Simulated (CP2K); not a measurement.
# C2H3F3 (1,1,2-trifluoroethane): PBE0/def2-SVP

Aim: the vertical singlet–triplet gap of C2H3F3 (1,1,2-trifluoroethane) at PBE0/def2-SVP, from 2 runs. 

The results are computed with CP2K 2026.2.

## (1) The structure to begin with

C2H3F3 has 8 atoms, charge 0, and is taken as a singlet. As SMILES, `FCC(F)F`. The shape is that of a PBE0-D4/def2-TZVP optimisation. This is one conformer, not always the lowest.

Bond lengths: F1–C2 1.372 Å, C2–C3 1.509 Å, C3–F4 1.352 Å, C3–F5 1.356 Å, C2–H6 1.093 Å, C2–H7 1.093 Å, C3–H8 1.095 Å. Some angles: F1–C2–C3 109.3°, C2–C3–F4 110.4°, C2–C3–F5 108.3°, F4–C3–F5 107.9°, F1–C2–H6 109.4°, F1–C2–H7 109.2°, C3–C2–H6 109.5°, C3–C2–H7 109.4°, C2–C3–H8 113.0°, F4–C3–H8 108.2°.

## (2) The energy at PBE0/def2-SVP

Input file molecule.inp:

```
&GLOBAL
  PROJECT molecule
  RUN_TYPE ENERGY
  PRINT_LEVEL MEDIUM
&END GLOBAL
&FORCE_EVAL
  METHOD Quickstep
  &DFT
    BASIS_SET_FILE_NAME ./def2_svp.basis
    POTENTIAL_FILE_NAME POTENTIAL
    # Quickstep
    &QS
      METHOD GAPW
      EPS_DEFAULT 1.0E-10
    &END QS
    # plane-wave cutoff in Ry
    &MGRID
      CUTOFF 280
      REL_CUTOFF 50
      NGRIDS 4
    &END MGRID
    &POISSON
      PERIODIC NONE
      POISSON_SOLVER MULTIPOLE
    &END POISSON
    &SCF
      SCF_GUESS ATOMIC
      EPS_SCF 1.0E-07
      MAX_SCF 150
      ADDED_MOS 3
      &DIAGONALIZATION
        ALGORITHM STANDARD
      &END DIAGONALIZATION
      &MIXING
        METHOD DIRECT_P_MIXING
        ALPHA 0.4
      &END MIXING
    &END SCF
    &XC
      &XC_FUNCTIONAL
        &HYB_GGA_XC_PBEH
        &END HYB_GGA_XC_PBEH
      &END XC_FUNCTIONAL
      &HF
        FRACTION 0.25
        &SCREENING
          EPS_SCHWARZ 1.0E-10
        &END SCREENING
        &MEMORY
          MAX_MEMORY 1050
        &END MEMORY
      &END HF
    &END XC
    # extra output
    &PRINT
      &MOMENTS
        PERIODIC F
        REFERENCE COM
        MAX_MOMENT 1
      &END MOMENTS
      &MO ON
        ENERGIES T
        OCCUPATION_NUMBERS T
        NDIGITS 6
        &EACH
          QS_SCF 0
        &END EACH
        ADD_LAST NUMERIC
      &END MO
      &LOWDIN ON
      &END LOWDIN
      &HIRSHFELD OFF
      &END HIRSHFELD
    &END PRINT
  &END DFT
  &SUBSYS
    &CELL
      ABC 9.2 9.5 9.7
      PERIODIC NONE
    &END CELL
    &COORD
      F     -1.142800    -0.681000     1.163100
      C     -0.188200     0.195100     0.711800
      C      0.172900    -0.152400    -0.711300
      F      0.824200    -1.335800    -0.756500
      F      1.011700     0.803600    -1.182200
      H      0.701700     0.118900     1.342500
      H     -0.588500     1.211500     0.747300
      H     -0.698800    -0.217000    -1.370500
    &END COORD
    &TOPOLOGY
      &CENTER_COORDINATES
      &END CENTER_COORDINATES
    &END TOPOLOGY
    &KIND F
      BASIS_SET def2-SVP
      POTENTIAL ALL
      LEBEDEV_GRID 194
      RADIAL_GRID 100
    &END KIND
    &KIND C
      BASIS_SET def2-SVP
      POTENTIAL ALL
      LEBEDEV_GRID 194
      RADIAL_GRID 100
    &END KIND
    &KIND H
      BASIS_SET def2-SVP
      POTENTIAL ALL
      LEBEDEV_GRID 194
      RADIAL_GRID 100
    &END KIND
  &END SUBSYS
&END FORCE_EVAL
```

On the command line:

```bash
$ OMP_NUM_THREADS=1 cp2k.psmp -i molecule.inp -o molecule.out
```

The log of the run:

```text
CP2K| version string:                                       CP2K version 2026.2
[...]
 GLOBAL| Method name                                                        CP2K
[...]
 GLOBAL| Run type                                                         ENERGY
[...]
 DFT| Spin restricted Kohn-Sham (RKS) calculation                            RKS
 DFT| Multiplicity                                                             1
[...]
 DFT| Charge                                                                   0
[...]
 FUNCTIONAL| HYB_GGA_XC_PBEH:
[...]
 QS| Method:                                                                GAPW
[...]
 QS| Density cutoff [a.u.]:                                                140.0
[...]
 QS| Relative density cutoff [a.u.]:                                        25.0
[...]
                             - Atoms:                                          8
[...]
                             - Spherical basis functions:                     85
[...]
 Number of electrons:                                                         42
[...]
     1 P_Mix/Diag. 0.40E+00    3.1     0.49166304      -377.6446745480 -3.78E+02
[...]
    14 DIIS/Diag.  0.47E-07    1.1     8.8509E-09      -376.8688291913 -2.27E-13
  *** SCF run converged in    14 steps ***
[...]
  Overlap energy of the core charge distribution:               0.00000251426379
  Self energy of the core charge distribution:               -376.14708416910514
  Core Hamiltonian energy:                                    -26.84416118426165
  Hartree energy:                                              84.24144819075651
  Exchange-correlation energy:                                -11.79382821167803
  Hartree-Fock Exchange energy:                               -10.40075280033115
[...]
                     Mulliken Population Analysis
 #  Atom  Element  Kind  Atomic population                           Net charge
       1     F        1          9.274805                             -0.274805
       2     C        2          5.786100                              0.213900
       3     C        2          5.615597                              0.384403
       4     F        1          9.228772                             -0.228772
       5     F        1          9.237367                             -0.237367
       6     H        3          0.945731                              0.054269
       7     H        3          0.948843                              0.051157
       8     H        3          0.962786                              0.037214
 # Total charge                             42.000000                 -0.000000
[...]
  Dipole moment [Debye]
    X= -0.5667140E+00 Y=  0.1345609E+01 Z=  0.1916028E+00  Total=      1.4725960
 ENERGY| Total FORCE_EVAL ( QS ) energy [hartree]           -376.868829191324039
[...]
```

Run time: 19 s. Hardware: 1 thread of Arm Neoverse V1, shared host; peak memory 0.52 GiB.

## (3) The triplet, same level

Input file mol.inp:

```
&GLOBAL
   PROJECT mol
   RUN_TYPE ENERGY
   PRINT_LEVEL MEDIUM
&END
&FORCE_EVAL
   METHOD Quickstep
   &DFT
      BASIS_SET_FILE_NAME ./def2_svp.basis
      POTENTIAL_FILE_NAME POTENTIAL
      MULTIPLICITY 3
      UNRESTRICTED_KOHN_SHAM T
      &QS
         METHOD GAPW
         EPS_DEFAULT 1.0E-10
      &END
      &MGRID
         CUTOFF 280
         REL_CUTOFF 50
         NGRIDS 4
      &END
      # cluster boundary conditions
      &POISSON
         PERIODIC NONE
         POISSON_SOLVER MULTIPOLE
      &END
      &SCF
         SCF_GUESS ATOMIC
         EPS_SCF 1.0E-06
         MAX_SCF 40
         &OT
            MINIMIZER DIIS
            PRECONDITIONER FULL_ALL
         &END
         &OUTER_SCF
            EPS_SCF 1.0E-06
            MAX_SCF 5
         &END
      &END
      # functional
      &XC
         &XC_FUNCTIONAL
            &HYB_GGA_XC_PBEH
            &END
         &END
         &HF
            FRACTION 0.25
            &SCREENING
               EPS_SCHWARZ 1.0E-10
            &END
            &MEMORY
               MAX_MEMORY 1050
            &END
         &END
      &END
      # extra output
      &PRINT
         &MOMENTS
            PERIODIC F
            REFERENCE COM
            MAX_MOMENT 1
         &END
         &MO_CUBES
            NLUMO 3
            NHOMO -1
            WRITE_CUBE F
         &END
         &LOWDIN ON
         &END
         &HIRSHFELD OFF
         &END
      &END
   &END
   # atoms, cell and kinds
   &SUBSYS
      &CELL
         ABC 9.2 9.5 9.7
         PERIODIC NONE
      &END
      &COORD
         F     -1.142800    -0.681000     1.163100
         C     -0.188200     0.195100     0.711800
         C      0.172900    -0.152400    -0.711300
         F      0.824200    -1.335800    -0.756500
         F      1.011700     0.803600    -1.182200
         H      0.701700     0.118900     1.342500
         H     -0.588500     1.211500     0.747300
         H     -0.698800    -0.217000    -1.370500
      &END
      &TOPOLOGY
         &CENTER_COORDINATES
         &END
      &END
      &KIND F
         BASIS_SET def2-SVP
         POTENTIAL ALL
         LEBEDEV_GRID 194
         RADIAL_GRID 100
      &END
      &KIND C
         BASIS_SET def2-SVP
         POTENTIAL ALL
         LEBEDEV_GRID 194
         RADIAL_GRID 100
      &END
      &KIND H
         BASIS_SET def2-SVP
         POTENTIAL ALL
         LEBEDEV_GRID 194
         RADIAL_GRID 100
      &END
   &END
&END
```

On the command line:

```bash
$ OMP_NUM_THREADS=1 cp2k.psmp mol.inp > mol.out
```

The log of the run (excerpt; [...] marks lines left out):

```text
CP2K| version string:                                       CP2K version 2026.2
[...]
 GLOBAL| Method name                                                        CP2K
[...]
 GLOBAL| Run type                                                         ENERGY
[...]
 DFT| Spin unrestricted (spin-polarized) Kohn-Sham calculation               UKS
 DFT| Multiplicity                                                             3
[...]
 DFT| Charge                                                                   0
[...]
 FUNCTIONAL| HYB_GGA_XC_PBEH:
[...]
 QS| Method:                                                                GAPW
[...]
 QS| Density cutoff [a.u.]:                                                140.0
[...]
 QS| Relative density cutoff [a.u.]:                                        25.0
[...]
                             - Atoms:                                          8
[...]
                             - Spherical basis functions:                     85
[...]
 Number of electrons:                                                         22
[...]
     1 OT DIIS     0.15E+00    4.0     0.15123306      -361.1802062309 -3.61E+02
[...]
    24 OT DIIS     0.15E+00    2.1     0.00000045      -376.5344267226 -2.25E-09
  *** SCF run converged in    24 steps ***
[...]
  Overlap energy of the core charge distribution:               0.00000251426379
  Self energy of the core charge distribution:               -376.14708416910514
  Core Hamiltonian energy:                                    -26.75011034270882
  Hartree energy:                                              84.46217351736328
  Exchange-correlation energy:                                -11.75321177206138
  Hartree-Fock Exchange energy:                               -10.35265113114720
[...]
                     Mulliken Population Analysis
 #  Atom  Element  Kind  Atomic population (alpha,beta) Net charge  Spin moment
       1     F        1         4.710819     4.395830    -0.106649     0.314990
       2     C        2         3.329194     2.681284    -0.010478     0.647910
       3     C        2         3.130265     2.635548     0.234187     0.494717
       4     F        1         4.641404     4.519586    -0.160991     0.121818
[...]
  Dipole moment [Debye]
    X= -0.3164427E+00 Y=  0.7456397E+00 Z= -0.2262020E+00  Total=      0.8410005
[...]
 HOMO - LUMO gap [eV] :    3.021116
 ENERGY| Total FORCE_EVAL ( QS ) energy [hartree]           -376.534426722612977
[...]
```

Wall time 2.3 min (1 thread of Arm Neoverse V1, shared host); peak memory 0.63 GiB.

## (4) Results

At PBE0/def2-SVP:

```
                                        quantity          value
                           singlet: total energy  -376.86883 Eh
                          singlet: dipole moment         1.47 D
                            singlet: HOMO energy       -9.54 eV
                            singlet: LUMO energy        2.05 eV
                          singlet: HOMO–LUMO gap       11.59 eV
                           triplet: total energy  -376.53443 Eh
                          triplet: dipole moment         0.84 D
     triplet: HOMO energy (highest over α and β)       -0.68 eV
                                   triplet: ⟨S²⟩          2.003
vertical energy of the triplet above the singlet       9.100 eV
```

What this shows: At this shape the triplet lies 9.10 eV (210 kcal/mol) above the singlet. Mulliken charges (singlet) run from -0.27 on F1 to +0.38 on C3. Mulliken charges (triplet) run from -0.16 on F4 to +0.23 on C3; they depend strongly on the basis.
